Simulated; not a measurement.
**Volume per atom (Å³) in related cells**

A. CaF2 (fluorite, Fm-3m)
B. BaF2 (fluorite, Fm-3m)

Computed with an electronic-structure code (plane waves, PAW), the program's default PAW set. Each column's cells are at rest at that level. No structure search was made; lower ones may exist.

```json
[
 {"system": "A", "PBE": "13.95"},
 {"system": "B", "PBE": "20.29"}
]
```

With PBE the value of B exceeds that of A by 6.34 Å³.

The program is an electronic-structure code.
